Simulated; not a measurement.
Reaction (atomization): `COCSC` → 3 C• + 8 H• + O• + S•

Isolated molecules relaxed with PBE0-D4/def2-TZVP; ΔE leaves out vibrations. CCSD(T)/CBS is the MP2 limit (def2-TZVPP, def2-QZVPP) plus CCSD(T) − MP2 in def2-TZVPP, frozen cores. This one scheme is used for every species, atoms too. Functionals use def2-TZVPP. Open shells (•) are unrestricted, without spin–orbit coupling. Spin–orbit coupling would lower the free atoms: a little for C, O, S. Each species was taken in one conformer, which may not be the lowest.

`COCSC`:

```xyz
13

C    -1.681    0.885    0.558
O    -0.459    1.133   -0.093
C     0.650    0.643    0.591
S     0.810   -1.159    0.621
C     1.092   -1.444   -1.132
H    -1.702    1.358    1.549
H    -1.859   -0.189    0.677
H    -2.467    1.318   -0.060
H     1.529    1.067    0.103
H     0.643    0.947    1.647
H     1.136   -2.522   -1.282
H     0.271   -1.036   -1.722
H     2.037   -1.002   -1.454
```

```
             level  ΔE (kJ/mol)
            PBE-D4       4934.1
           r2SCAN0       4762.6
         CAM-B3LYP       4820.0
     HF/def2-TZVPP       3488.5
SCS-MP2/def2-TZVPP       4747.7
     HF/def2-QZVPP       3493.2
    MP2/def2-QZVPP       4836.0
     MP2/CBS(def2)       4886.1
```

Problem. What does CCSD(T)/CBS give? (Best estimate.)

Solution. The program gave: +4824.7 kJ/mol. The listed levels differ from it by 109.4, -62.1, -4.7, -1336.2, -77.0, -1331.5, 11.3, 61.4 kJ/mol.

Largest T1 diagnostic among the species: 0.011.

From PBE to PBE0 (25 % exact exchange), in def2-TZVPP and without D4, ΔE moves by −83.0 kJ/mol: exact exchange takes away binding that semilocal exchange gives to molecules. The D4 term adds +39.8 kJ/mol with B3LYP and +21.0 kJ/mol with PBE0; it sums over pairs of atoms, weighted by their polarisabilities, and B3LYP, whose exchange is more repulsive, gets the larger term. Leaving LDA and LC-ωPBE aside and taking each functional with its dispersion term where it has one, the values, not all of them listed here, spread over 253.5 kJ/mol, from BHLYP-D4 to PBE-D4. LDA lies +644.8 kJ/mol from PBE without D4, its usual overbinding.

B3LYP here is the variant with VWN-RPA as its local correlation; programs differ in this.

For atomizations the MP2-based limit and the directly extrapolated one differ by several kJ/mol either way, and by 10 to 25 for some Ge, Se and Sn compounds, so smaller differences from it don't rank the levels.

Wall times of runs on species here (13 atoms): PBE-D4/def2-TZVPP single point, 2.9 s; LC-wPBE/def2-TZVPP single point, 3 s; BHLYP-D4/def2-TZVPP single point, 3.7 s; MP2/def2-QZVPP single point, 31 s; PBE0-D4/def2-TZVP vibrational analysis, 3.2 min; CCSD(T)/def2-TZVPP single point, 4.4 min. They ran on 4 threads of Arm Neoverse V1. The hosts were shared with other jobs. The program was a development build.
